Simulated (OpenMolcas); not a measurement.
# H3O+ (oxonium) at FNO-MP2/cc-pVTZ (RICD fitting, virtual fraction 0.3), part 2 of 2

OpenMolcas 26.06. The steps go on from the part before.

## Step 3: The distorted shape

job.inp

```
* H3O FNO-MP2
&GATEWAY
BasLib=$CurrDir
Coord
4
angstrom
O        0.348396       0.015371       0.120273
H        0.366576       0.995831       0.193643
H       -0.413410      -0.366620      -0.765680
H        0.155476      -0.415409       0.983293
Basis=cc-pVTZ
Group=NoSym
RICD
&SEWARD
&SCF
Charge=1
PrOrbitals=0
&MBPT2
FNOMP2=0.3
DoMP2
Frozen=1
```

The basis set cc-pVTZ is read from a file made from the Basis Set Exchange's data (not shown).

Command:

```bash
export MOLCAS_MEM=1860
pymolcas job.inp > job.log
```

The log of the run:

```text
--- Start Module: gateway ---

                                              &GATEWAY

                       available to each process: 1.9 GB of memory, 1 thread

 Basis Set     1 Label: O.CC-PVTZ
 Basis set is read from library:.
 basistype.tbl is not found

 Basis Set     2 Label: H.CC-PVTZ
 Basis set is read from library:.
 basistype.tbl is not found

++    Symmetry information:
      ---------------------

                    Character Table for C1

                             E
                    a        1  x, y, xy, Rz, z, xz, Ry, yz, Rx, I
--

++    Basis set information:
      ----------------------

      Basis set label: O.CC-PVTZ.........

      Electronic valence basis set:
      ------------------
      Associated Effective Charge   8.000000 au
      Associated Actual Charge      8.000000 au
      Nuclear Model: Point charge

      Shell  nPrim  nBasis  Cartesian Spherical Contaminant
         s      10       4        X
         p       5       3        X
         d       2       2                 X
         f       1       1                 X

      Basis set label: H.CC-PVTZ.........

      Electronic valence basis set:
      ------------------
      Associated Effective Charge   1.000000 au
      Associated Actual Charge      1.000000 au
      Nuclear Model: Point charge

      Shell  nPrim  nBasis  Cartesian Spherical Contaminant
         s       5       3        X
         p       2       2        X
         d       1       1                 X
--

++    Molecular structure info:
      -------------------------

                    ************************************************
                    **** Cartesian Coordinates / bohr, angstrom ****
                    ************************************************

     Center  Label                x              y              z                     x              y              z
        1      O1               0.658373       0.029047       0.227283              0.348396       0.015371       0.120273
        2      H2               0.692728       1.881848       0.365932              0.366576       0.995831       0.193643
        3      H3              -0.781232      -0.692811      -1.446926             -0.413410      -0.366620      -0.765680
        4      H4               0.293807      -0.785009       1.858154              0.155476      -0.415409       0.983293

                    ***************************************
                    *    InterNuclear Distances / bohr    *
                    ***************************************

               1 O1            2 H2            3 H3            4 H4
    1 O1       0.000000
    2 H2       1.858299        0.000000
    3 H3       2.323040        3.476763        0.000000
    4 H4       1.858854        3.081881        3.476746        0.000000

                    *******************************************
                    *    InterNuclear Distances / angstrom    *
                    *******************************************

               1 O1            2 H2            3 H3            4 H4
    1 O1       0.000000
    2 H2       0.983369        0.000000
    3 H3       1.229300        1.839824        0.000000
    4 H4       0.983663        1.630861        1.839815        0.000000

                    **************************************
                    *    Valence Bond Angles / degree    *
                    **************************************
                          Atom centers                 Phi
                      2 H2       1 O1       3 H3       112.03
                      2 H2       1 O1       4 H4       112.01
                      3 H3       1 O1       4 H4       112.00
--

            Nuclear Potential Energy             12.95222916 au

--- Stop Module: gateway /rc=_RC_ALL_IS_WELL_ ---

--- Start Module: seward ---

                                              &SEWARD

                       available to each process: 1.9 GB of memory, 1 thread

               SEWARD will generate:
                  Multipole Moment integrals up to order  2
                  Kinetic Energy integrals
                  Nuclear Attraction integrals (point charge)
                  One-Electron Hamiltonian integrals
                  Velocity integrals
                  Orbital angular momentum around (  0.5646   0.0458   0.2323 )
                  Velocity quadrupole around (  0.5646   0.0458   0.2323 )
                  RI decomposed two-electron repulsion integrals stored Cholesky style
                   - acCD auxiliary basis
                   - CD Threshold:   1.00E-04

                   Integrals are discarded if absolute value <: 1.00E-14
                   Integral cutoff threshold is set to       <: 1.00E-16

            Nuclear Potential Energy             12.95222916 au

      Basis set specifications :
      Symmetry species         a
      Basis functions           72

--- Stop Module: seward /rc=_RC_ALL_IS_WELL_ ---

--- Start Module: scf ---

                                                &SCF

                       available to each process: 1.9 GB of memory, 1 thread

++    Input section:
      --------------

      Header of the integral files:

      Cartesian coordinates in angstrom:
      -----------------------------------------------------
      No.  Label        X            Y            Z
      -----------------------------------------------------
       1   O1         0.34839600   0.01537100   0.12027300
       2   H2         0.36657600   0.99583100   0.19364300
       3   H3        -0.41341000  -0.36662000  -0.76568000
       4   H4         0.15547600  -0.41540900   0.98329300
      -----------------------------------------------------
      Nuclear repulsion energy =   12.95222916
--

++    Orbital specifications:
      -----------------------

      Symmetry species               1
                                     a
      Frozen orbitals                0
      Aufbau                         5
      Start temperature = 0.500
      End temperature   = 0.010
      Temperature Factor= 0.460
      Deleted orbitals               0
      Total number of orbitals      72
      Number of basis functions     72
--

      Molecular charge                           1.000

++    Optimization specifications:
      ----------------------------

      SCF Algorithm: LK-RI/DF
      LK screening threshold:                     4.50E-02
      Local-Exchange (LK) algorithm.
       - the density matrix is decomposed
      The actual AO density is used
      Number of density matrices in core                 5
      Maximum number of NDDO SCF iterations            400
      Maximum number of HF SCF iterations              400
      Threshold for SCF energy change             1.00E-09
      Threshold for density matrix                1.00E-04
      Threshold for Fock matrix                   1.50E-04
      Threshold for linear dependence             1.00E-09
      Threshold at which DIIS is turned on        1.50E-01
      Maximum depth in the DIIS procedure                5
      Maximum depth in the BFGS Hessian update          30
      Threshold at which QNR/C2DIIS is turned on  7.50E-02
      Threshold for Norm(delta) (QNR/C2DIIS)      1.00E-03
      All orbitals punched on: SCFORB
--

      Input vectors read from INPORB
      Orbital file label: *Guess orbitals

++ Convergence information
                                   SCF        iterations: Energy and convergence statistics

Iter     Tot. SCF        One-elec.       Two-elec.     Energy      Max Dij or  Max Fij      DNorm      TNorm      AccCon     Time
         Energy          Energy          Energy        Change      Delta Norm                                                in Sec.
   1   -73.654196210  -120.959100298    34.352674931   0.00E+00    2.16E-01*   1.64E+00*    6.33E+00   5.94E+01   None         0.
   2   -75.273239657  -127.326452664    39.100983849  -1.62E+00*   1.56E-01*   1.84E-01*    5.61E+00   6.26E+01   EDIIS        0.
   3   -76.096309051  -125.707249876    36.658711668  -8.23E-01*   7.12E-02*   9.60E-02*    5.57E+00   6.14E+01   EDIIS        0.
   4   -76.283138087  -127.760194288    38.524827044  -1.87E-01*   6.97E-02*   6.22E-02*    5.99E+00   6.27E+01   EDIIS        0.
   5   -76.293134295  -126.382584952    37.137221499  -1.00E-02*   3.85E-02*   4.58E-02*    5.80E+00   6.19E+01   EDIIS        0.
   6   -76.297610737  -127.148064537    37.898224643  -4.48E-03*   1.88E-02*   2.16E-02*    5.94E+00   6.23E+01   EDIIS        0.

       Fermi aufbau procedure completed!
      nOcc=    5

   7   -76.298246946  -126.766848667    37.516372564  -6.36E-04*   2.63E-03*   8.70E-03*    5.87E+00   6.21E+01   c2DIIS       0.
   8   -76.298662235  -126.915182534    37.664291141  -4.15E-04*   9.09E-04    6.85E-04*    5.90E+00   6.22E+01   QNRc2DIIS    0.
   9   -76.298665088  -126.914372456    37.663478211  -2.85E-06*   7.02E-04    3.06E-04*    5.90E+00   6.22E+01   QNRc2DIIS    0.
  10   -76.298665747  -126.914660017    37.663765112  -6.60E-07*   2.39E-05    2.29E-05     5.90E+00   6.22E+01   QNRc2DIIS    0.
  11   -76.298665751  -126.914387431    37.663492522  -4.09E-09*   4.43E-05    1.46E-05     5.90E+00   6.22E+01   QNRc2DIIS    0.
  12   -76.298665753  -126.914334352    37.663439441  -2.23E-09*   4.20E-06    1.12E-06     5.90E+00   6.22E+01   QNRc2DIIS    0.
  13   -76.298665754  -126.914337996    37.663443085  -2.27E-11    4.48E-07    2.37E-07     5.90E+00   6.22E+01   QNRc2DIIS    0.

       Convergence after  13 Iterations
--

 *****************************************************************************************************************************
 *                                             SCF/KS-DFT Program, Final results                                             *
 *                                                       Final Results                                                       *
 *****************************************************************************************************************************

::    Total SCF energy                                -76.2986657535
      One-electron energy                            -126.9143379960
      Two-electron energy                              37.6634430850
      Nuclear repulsion energy                         12.9522291575
      Kinetic energy (interpolated)                    75.8964732512
      Virial theorem                                    1.0052992252
      Total spin, S(S+1)                                0.0000000000
      Total spin, S                                     0.0000000000
      Max non-diagonal density matrix element           0.0000007039
      Max non-diagonal Fock matrix element              0.0000000591

      No orbitals printed

++    Molecular charges:
      ------------------

      Mulliken charges per centre
      ---------------------------

                O1      H2      H3      H4
      Total    8.1637  0.6548  0.5268  0.6547

      N-E     -0.1637  0.3452  0.4732  0.3453

      Total electronic charge=   10.000000

      Total            charge=    1.000000
--

++    Molecular properties:
      ---------------------

      Charge (e):
                      =    1.0000
      Dipole Moment (debye):
      Origin of the operator (angstrom)=    0.2988    0.0243    0.1229
                   X= -2.0236E+00               Y=  2.2916E-01               Z= -1.2892E-01           Total=  2.0406E+00
      Center of Charge (angstrom)
                     X=   -0.12252963               Y=    0.07196658               Z=    0.09610441
      Quadrupole Moment (debye*angstrom):
      Origin of the operator (angstrom)=    0.2988    0.0243    0.1229
                  XX= -5.0900E+00              XY=  1.3029E+00              XZ=  1.6683E+00              YY= -2.7362E+00
                  YZ=  1.4648E-01              ZZ= -1.9156E+00
      In traceless form (debye*angstrom)
                  XX= -2.7640E+00              XY=  1.9544E+00              XZ=  2.5024E+00              YY=  7.6657E-01
                  YZ=  2.1973E-01              ZZ=  1.9975E+00
--

--- Stop Module: scf /rc=_RC_ALL_IS_WELL_ ---

--- Start Module: mbpt2 ---

                                               &MBPT2

                       available to each process: 1.9 GB of memory, 1 thread

WARNING!
Default frozen orbitals as non valence orbitals is overwritten by user input.
Default values:   1

      Cartesian coordinates in angstrom:
      -----------------------------------------------------
      No.  Label        X            Y            Z
      -----------------------------------------------------
       1   O1         0.34839600   0.01537100   0.12027300
       2   H2         0.36657600   0.99583100   0.19364300
       3   H3        -0.41341000  -0.36662000  -0.76568000
       4   H4         0.15547600  -0.41540900   0.98329300
      -----------------------------------------------------
      Nuclear repulsion energy =   12.95222916

      Contents of RUNFILE file:
      -------------------------

      Symmetry species                           1
                                                 a
      Number of basis functions                 72
      Frozen occupied orbitals                   1
      Active occupied orbitals                   4
      Active external orbitals                  67
      Deleted external orbitals                  0

      Reference numbers of frozen occupied orbitals according to the original input sequence
      symmetry species 1                        1

      Energies of the active occupied orbitals

      symmetry species 1                    -1.743856     -1.103738     -1.036095     -0.920906

      Energies of the active external orbitals

      symmetry species 1                    -0.180596     -0.080849     -0.042927      0.151200      0.206458
                                             0.264259      0.362703      0.444780      0.447502      0.482710
                                             0.482824      0.704863      0.745816      0.858870      0.916651
                                             0.932437      1.129658      1.196472      1.201620      1.686915
                                             1.772622      1.812149      1.857553      1.920939      2.308855
                                             2.391366      2.505622      3.037584      3.061255      3.077266
                                             3.101889      3.126567      3.185709      3.291236      3.365490
                                             3.472188      3.538125      3.543745      3.591920      3.706772
                                             3.802504      3.836549      3.864982      3.876504      3.886831
                                             4.087540      4.235170      4.386968      4.525152      4.675407
                                             4.689356      4.746404      5.275796      5.619353      6.042696
                                             6.460337      6.543572      6.611311      6.767461      6.813603
                                             6.859088      6.918092      7.099692      7.314535      7.339473
                                             7.757671     12.391423

      ********************************************************************************************************
      *                                               Results                                                *
      ********************************************************************************************************

-------------------------------------------------------
 Start FNO-MP2 section
-------------------------------------------------------

 NOs specified:  30% of the total virtual space
 ------------------------------------------------------
    Symm.     Trace     (Full Dmat)     (Partial Dmat)
 ------------------------------------------------------
       1               0.203282E-01      0.196725E-01
 ------------------------------------------------------
   Sum :               0.203282E-01      0.196725E-01
 ------------------------------------------------------

 Secondary orbitals after selection:  20
 Deleted orbitals after selection:    47

 Energies of the active virtual orbitals

 symmetry species 1                          0.023712      0.279128      0.280906      0.522789      0.748893
                                             0.854535      1.044310      1.206125      1.330392      2.242605
                                             2.335580      2.559437      2.868568      3.048388      3.258752
                                             3.431967      3.553215      3.656761      4.023706      4.236420

-------------------------------------------------------
 End FNO-MP2 section
-------------------------------------------------------

       SCF energy                           =      -76.2986657535 a.u.
       Second-order correlation energy      =       -0.2411581464 a.u.
       ( Opposite-Spin contribution         =       -0.1759132150 )
       ( Same-Spin contribution             =       -0.0574745144 )
       ( Truncation error estimate          =       -0.0077704171 )

       Total energy                         =      -76.5398238999 a.u.

       Reference weight ( Cref**2 )         =        0.94507

::    Total MBPT2 energy                              -76.5398238999

       Zeroth-order energy (E0)             =      -38.6352226686 a.u.

       Shanks-type energy S1(E)             =      -76.5413779806 a.u.

--- Stop Module: mbpt2 /rc=_RC_ALL_IS_WELL_ ---

.##################.
.# Happy landing! #.
.##################.

    Timing: Wall=2.02 User=1.74 System=0.21
```

It took 2.2 s on 1 thread of Arm Neoverse V2, shared host; peak memory 0.17 GiB.

## Step 4: Outcome

The summary covers parts 1 to 2.

At FNO-MP2/cc-pVTZ (RICD fitting, virtual fraction 0.3), 1 core orbital frozen:

| quantity | value |
| --- | --- |
| first shape: total energy | -76.57220 Eh |
| first shape: HOMO energy (Hartree–Fock orbitals) | -25.92 eV |
| first shape: LUMO energy (Hartree–Fock orbitals) | -3.96 eV |
| first shape: HOMO–LUMO gap (Hartree–Fock orbitals) | 21.96 eV |
| first shape: correlation energy (1 core orbital frozen) | -233.7 mEh |
| distorted shape: total energy | -76.53982 Eh |
| distorted shape: HOMO energy (Hartree–Fock orbitals) | -25.06 eV |
| distorted shape: LUMO energy (Hartree–Fock orbitals) | -4.91 eV |
| distorted shape: HOMO–LUMO gap (Hartree–Fock orbitals) | 20.14 eV |
| distorted shape: correlation energy (1 core orbital frozen) | -241.2 mEh |
| energy change with the O1–H3 bond stretched from 0.983 to 1.229 Å | 0.881 eV |

In words: With the O1–H3 bond stretched from 0.983 to 1.229 Å the energy rises by 0.88 eV (20.3 kcal/mol). The first shape isn't relaxed at this level, so the change isn't measured from a minimum. Mulliken charges (first shape) of the mean-field density run from -0.03 on O1 to +0.34 on H4.
